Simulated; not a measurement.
# One shape, several levels: triplet [BF2]+

Wanted: a comparison of 6 runs (UB3LYP/6-31G*, U-r2SCAN0/cc-pVTZ, U-wB97M-V/cc-pVTZ, UPBE/cc-pVTZ, RPA@PBE/cc-pVTZ, UBCCD(T)/cc-pVTZ) of triplet [BF2]+. 

The calculation is run with an electronic-structure code.

6 further runs of the same task are left out: 4 that didn't finish, 2 set aside as unsound or not needed. Runs told in other sessions of the task aren't counted.

### Step 1. The molecule

[BF2]+: 3 atoms, total charge +1, spin state triplet. SMILES of the parent species: `F[B+]F`. Geometry: relaxed at PBE0-D4/def2-TZVP. That shape belongs to the parent species and isn't relaxed for this state.

Bond lengths: F1–B2 1.226 Å, B2–F3 1.226 Å. Angles: F1–B2–F3 180.0°.

### Step 2. The energy at UB3LYP/6-31G(d) (spherical functions) (run 1)

input.yaml

```yaml
crystal:
  periodic: [false, false, false]
  atoms:
    - symbol: F
      position_ang: [0.329710, 1.140520, 0.307700]
    - symbol: B
      position_ang: [0.000000, -0.000000, 0.000000]
    - symbol: F
      position_ang: [-0.329720, -1.140520, -0.307700]
basis:
  gaussian:
    orbitals: 6-31G_st_-spherical.json
accuracy: high
total_charge: 1
magnetization:
  spin_polarized: true
  initial_magnetization: 2
output: {orbitals: {seedname: orbitals}}
hamiltonian:
  xc: {name: B3LYP}
```

The basis set 6-31G* is read from a file made from the Basis Set Exchange's data (not shown).

Started as:

```bash
$ dft run input.yaml --threads 1 --pin off --max-ram 3480MiB --events-out events.jsonl --progress --plain --runs-dir runs
```

Standard output:

```text
Warning: RAYON_NUM_THREADS=1 ignored (pool sized by the plan → 1); use --threads N
Functional definition: B3LYP
  name "B3LYP"
  parameter a0 = 0.2
  parameter ax = 0.72
  parameter ac = 0.81
  exchange = (1 - a0 - ax)*slater_x + ax*b88_x + a0*exact_x
  correlation = (1 - ac)*vwn_rpa_c + ac*lyp_c
783 factors; integrals over basis functions are off by at most 3.6e-9 eV
mean field evaluation 1: about -6086.1846 eV, gradient 3.9e1 eV
mean field evaluation 2: about -6081.9698 eV, gradient 5.5e1 eV
mean field evaluation 4: about -6090.5442 eV, gradient 3.4e-1 eV
mean field evaluation 8: about -6090.6165 eV, gradient 5.2e-3 eV
mean field evaluation 16: about -6090.6165 eV, gradient 6.5e-5 eV
mean field evaluation 32: about -6090.6165 eV, gradient 6.7e-5 eV
mean field evaluation 64: about -6090.9019 eV, gradient 2.4e-4 eV
mean field evaluation 96: about -6090.9019 eV, gradient 1.2e-3 eV
mean field evaluation 128: about -6090.9023 eV, gradient 5.8e-2 eV
mean field -6090.90189971 eV, -223.8365162528 hartree, gradient 6.8e-8 eV, S^2 2.002870; 16 other end points of the search recorded, 0 dependent functions left out
reference -6090.90192265 eV, -223.8365170957 hartree; 12, 10 occupied and 30, 32 virtual orbitals, 783 factors
Total energy: -6090.90192265 eV, -223.8365170957 hartree
```

Run time: 66 s. Hardware: 1 thread of Arm Neoverse V2, shared host; peak memory 0.15 GiB.

### Step 3. A single-point energy at U-r2SCAN0/cc-pVTZ (run 2)

in.yaml

```yaml
crystal:
  periodic: [false, false, false]
  atoms:
    - {symbol: F, position_ang: [0.329710, 1.140520, 0.307700]}
    - {symbol: B, position_ang: [0.000000, -0.000000, 0.000000]}
    - {symbol: F, position_ang: [-0.329720, -1.140520, -0.307700]}
basis:
  gaussian:
    orbitals: cc-pVTZ
total_charge: 1
magnetization:
  spin_polarized: true
  initial_magnetization: 2
hamiltonian:
  xc: {name: r2SCAN0}
accuracy: high
output:
  orbitals: {seedname: orbitals}
```

Started as:

```bash
$ dft run in.yaml --threads 1 --pin off --max-ram 3480MiB --events-out events.jsonl --progress --plain --runs-dir runs
```

Standard output:

```text
Warning: RAYON_NUM_THREADS=1 ignored (pool sized by the plan → 1); use --threads N
Functional definition: r2SCAN0
  name "r2SCAN0"
  parameter a = 0.25
  parameter k0 = 0.174
  parameter k1 = 0.065
  parameter a1 = 4.9479
  exchange = (1 - a)*r2scan_x(k0 = k0, k1 = k1, a1 = a1) + a*exact_x
  correlation = r2scan_c
1354 factors; integrals over basis functions are off by at most 4.1e-9 eV
mean field evaluation 1: about -6085.3320 eV, gradient 4.1e1 eV
mean field evaluation 2: about -6083.8775 eV, gradient 4.7e1 eV
mean field evaluation 4: about -6089.4222 eV, gradient 6.1e-1 eV
mean field evaluation 8: about -6089.5370 eV, gradient 2.9e-2 eV
mean field evaluation 16: about -6089.5370 eV, gradient 1.8e-4 eV
mean field evaluation 32: about -6089.7785 eV, gradient 2.5e-2 eV
mean field evaluation 64: about -6089.4445 eV, gradient 4.0e0 eV
mean field -6089.77855714 eV, -223.7952341747 hartree, gradient 5.7e-8 eV, S^2 2.006513; 10 other end points of the search recorded, 0 dependent functions left out
reference -6089.77855876 eV, -223.7952342341 hartree; 12, 10 occupied and 78, 80 virtual orbitals, 1354 factors
Total energy: -6089.77855876 eV, -223.7952342341 hartree
```

Run time: 1.9 min. Hardware: 1 thread of Arm Neoverse V2, shared host; peak memory 0.33 GiB.

Runs 3 to 5 aren't shown in full; the table further down has their settings and results.

### Step 4. The energy at UBCCD(T)/cc-pVTZ (run 6)

in.yaml

```yaml
basis:
  gaussian:
    orbitals: cc-pVTZ
crystal:
  periodic: [false, false, false]
  atoms:
    - {symbol: F, position_ang: [0.329710, 1.140520, 0.307700]}
    - {symbol: B, position_ang: [0.000000, -0.000000, 0.000000]}
    - {symbol: F, position_ang: [-0.329720, -1.140520, -0.307700]}
accuracy: high
correlation:
  method: bccd_t
  frozen_orbitals: {B: 1, F: 1}
total_charge: 1
magnetization:
  spin_polarized: true
  initial_magnetization: 2
scf:
  omitted_lower_state_checks: [cluster_reference, increment]
```

Started as:

```bash
$ dft run in.yaml --threads 1 --pin off --max-ram 3480MiB --events-out events.jsonl --progress --plain --runs-dir runs
```

Standard output:

```text
Warning: RAYON_NUM_THREADS=1 ignored (pool sized by the plan → 1); use --threads N
[... 26 lines left out ...]
3 core orbitals not correlated: weight in the atoms' cores, before any rotation towards them, 1.000 or more for the frozen orbitals, at most 0.000 for the correlated occupied ones
[... 123 lines left out ...]
Total energy: -6082.82923288 eV, -223.5398512187 hartree
Checks for a lower state left out: cluster_reference, increment
```

Wall time 2 min (1 thread of Arm Neoverse V2, shared host); peak memory 1.1 GiB.

### Step 5. The series

```tsv
run	level	frozen core orbitals	energy (Eh)	HOMO energy (eV)	⟨S²⟩	wall time
1	UB3LYP/6-31G* (spherical functions)	–	-223.836517	-11.16	2.003	66 s
2	U-r2SCAN0/cc-pVTZ	–	-223.795234	-11.79	2.007	1.9 min
3	U-wB97M-V/cc-pVTZ	–	-223.858139	-13.88	2.013	4.2 min
4	UPBE/cc-pVTZ	–	-223.718512	-10.23	2.003	65 s
5	RPA@PBE/cc-pVTZ	3	-223.825452	–	2.003	79 s
6	UBCCD(T)/cc-pVTZ	3	-223.539851	–	2.006	2 min
```

### Step 6. Results

| quantity | value |
| --- | --- |
| run 6: total energy | -223.53985 Eh |
| run 6: correlation energy (3 core orbitals frozen) | -555.0 mEh |
| run 6: (T) correction | -26.41 mEh |
| run 6: ⟨S²⟩ of the reference determinant | 2.006 |

In words: Totals of different functionals can't be ranked against each other. All runs together took 12 min, the longest 4.2 min.
